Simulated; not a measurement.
For antifluorite Na2Se, HSE06 (plane waves, PAW) gives:

```
Quantity                              Result
------------------------------  ------------
equilibrium lattice constant a       6.801 Å
bulk modulus                        25.5 GPa
cohesive energy                 2.68 eV/atom
```

What does Hartree–Fock (PAW) give for the same quantities?


- lattice constant a: 6.940 Å (grows by 2.0 %)
- bulk modulus: 23.6 GPa (decreases by 7.5 %)
- cohesive energy: 1.96 eV/atom (shrinks by 0.72 eV/atom)

Changes are worked out from the printed values.

Unless a cell is named, each level is at its own relaxed cell (HSE06 26.21, Hartree–Fock 27.85 Å³/atom).

The program's density-functional and Hartree–Fock values are scalar-relativistic unless marked +SOC, with PAW data made under PBE.
